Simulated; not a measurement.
Input for the program: R-CCSD(T)/aug-cc-pV(T+d)Z on PH3 (SMILES P) with ghost functions. Files ending in .json are basis or fitting sets from the Basis Set Exchange.

Input:
```yaml
crystal:
  periodic: [false, false, false]
  atoms:
    - {symbol: P, position_ang: [-0.46235262, 0.14106042, 2.92313964]}
    - {symbol: H, position_ang: [0.17336474, -0.57601463, 3.96558012]}
    - {symbol: H, position_ang: [-0.58983258, 1.33636335, 3.67149676]}
    - {symbol: H, position_ang: [-1.75985579, -0.32805450, 3.23948964]}
basis:
  gaussian:
    orbitals: aug-cc-pV_T+d_Z.json
    ghost_atoms:
      - {symbol: O, position_ang: [0.26315868, -0.07788423, -0.54251780]}
      - {symbol: H, position_ang: [0.12421123, 0.00005789, 0.41181916]}
      - {symbol: H, position_ang: [1.14486876, 0.27479035, -0.69841306]}
magnetization: {spin_polarized: false}
correlation: {method: ccsd_t, electrons: outside_noble_gas}
scf: {lower_state_search: off}
```

It printed:

```
WARN dft: RAYON_NUM_THREADS=2 ignored (pool sized by the plan → 2); use --threads N
Functional definition: HF
these checks for a lower state are left out or cut short: stability, starts, cluster_reference, orbital_swaps, neighbouring_geometries, increment
integrals: 1.02 GiB planned
1224 factors; integrals over basis functions are off by at most 1.1e-3 eV
mean field: 0.53 GiB planned
mean field evaluation 1: about -9319.0171 eV, gradient 9.9e0 eV
mean field evaluation 2: about -9319.0171 eV, gradient 9.9e0 eV
mean field evaluation 4: about -9319.6385 eV, gradient 1.1e0 eV
mean field evaluation 8: about -9319.6473 eV, gradient 4.5e-4 eV
mean field -9319.64726851 eV, -342.4907200339 hartree, gradient 1.3e-6 eV, S^2 0.000000; 0 other end points of the search recorded, 0 dependent functions left out
5 core orbitals not correlated
reference -9319.64726851 eV, -342.4907200339 hartree; 4, 4 occupied and 207, 207 virtual orbitals, 1224 factors
second order -4.71588023 eV of doubles, -0.00000000 eV of singles
coupled cluster: 2.93 GiB planned
cycle   1  -5.26366243 eV  change   -5.5e-1 eV  update   5.7e-2
cycle   2  -5.47000340 eV  change   -2.1e-1 eV  update   2.0e-2
cycle   3  -5.48202307 eV  change   -1.2e-2 eV  update   5.6e-3
cycle   4  -5.48001818 eV  change    2.0e-3 eV  update   1.9e-3
cycle   5  -5.47943584 eV  change    5.8e-4 eV  update   5.1e-4
cycle   6  -5.47941388 eV  change    2.2e-5 eV  update   1.6e-4
cycle   7  -5.47943272 eV  change   -1.9e-5 eV  update   5.3e-5
cycle   8  -5.47943657 eV  change   -3.8e-6 eV  update   1.8e-5
cycle   9  -5.47943522 eV  change    1.3e-6 eV  update   6.9e-6
perturbative correction -0.19431757 eV, -0.0071410389 hartree
Total energy: -9325.32102130 eV, -342.6992266032 hartree
Checks for a lower state left out: stability, starts, cluster_reference, orbital_swaps, neighbouring_geometries, increment
```

The calculation finished and met its thresholds.

Cost: roughly 30 core-seconds.
